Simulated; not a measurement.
Two isomers of C3H8O2: A = `COCCO`, B = `OCCCO`.

Calculated with an electronic-structure code (gas phase, PBE0-D4/def2-TZVP geometries, no zero-point term in ΔE). CBS: MP2 limit from def2 TZ/QZ plus the TZ coupled-cluster correction, frozen cores. Functionals use def2-TZVPP. B3LYP here is the variant with VWN-RPA as its local correlation; programs differ in this. One conformer a species, not always the lowest.

Problem. Which isomer does CCSD(T)/CBS put lower? Give the gap. (Estimate.)

Solution. Computed: B, by 31.3 kJ/mol.

Problem. Give E(B) − E(A) in kJ/mol with MP2/def2-TZVPP, B3LYP-D4, PBE-D4, PBE0-D4, B2PLYP, r2SCAN-D4, ωB97M-V. (An estimate is asked.)

Solution. Computed: MP2/def2-TZVPP -31.9, B3LYP-D4 -23.7, PBE-D4 -27.0, PBE0-D4 -28.8, B2PLYP -25.7, r2SCAN-D4 -26.0, ωB97M-V -28.1. None reverses the order clearly.

Largest T1 diagnostic: 0.010.

In def2-TZVPP, CCSD(T) changes the Hartree–Fock value by −7.4 kJ/mol (the triples alone add −0.0 kJ/mol) and MP2 changes it by −10.3 kJ/mol.

Wall times of runs on species here (13 atoms): PBE-D4/def2-TZVPP single point (2 runs), 2.8 to 3.6 s each on 2 to 4 threads; PBE0-D4/def2-TZVP vibrational analysis, 2.9 min on 4 threads. They ran on AMD EPYC 7R13 or Arm Neoverse V1. The hosts were shared, so the times are rough. The program was a development build.
